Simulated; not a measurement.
How the smallest direct gap on the k points sampled of rock-salt YN moves with the method

No measured gap is given for comparison.

| level (code) | value (eV) | cell (Å³/atom) |
|---|---|---|
| LDA | 0.47 | 14.50 |
| BLYP | 0.69 | 14.50 |
| PBE | 0.56 | 14.50 |
| PBEsol | 0.48 | 14.50 |
| rVV10 | 0.65 | 14.97 |
| r²SCAN+rVV10 | 0.94 | 14.57 |
| dielectric-dependent PBE hybrid | 1.02 | 14.50 |
| HSE06+SOC | 1.47 | 14.50 |
| HSE06-D3(BJ) | 1.45 | 14.11 |
| LC-ωPBE | 6.34 | 14.50 |
| PBE0-D3(BJ) | 2.11 | 14.20 |
| Hartree–Fock | 8.38 | 14.50 |

At these levels the smallest gap is indirect and lower: LDA 0.09, BLYP 0.33, PBE 0.18, PBEsol 0.10, rVV10 0.25, r²SCAN+rVV10 0.54, dielectric-dependent PBE hybrid 0.61, HSE06+SOC 1.05, HSE06-D3(BJ) 1.03, LC-ωPBE 5.72, PBE0-D3(BJ) 1.68, Hartree–Fock 7.73 eV. Computed values are for a static lattice. Levels without +SOC have no spin–orbit coupling; where heavier elements are present it shifts gaps, mostly down, and can invert bands.  Values are at the measured cell; rVV10 at the level's own relaxed cell; r²SCAN+rVV10 at the level's own relaxed cell; HSE06-D3(BJ) at the level's own relaxed cell; LC-ωPBE at the level's own relaxed cell; PBE0-D3(BJ) at the level's own relaxed cell. Cutoffs and k meshes differ between the levels. The program's density-functional and Hartree–Fock values are scalar-relativistic unless marked +SOC, with PAW data made under PBE.

The program is a code for electronic structure.
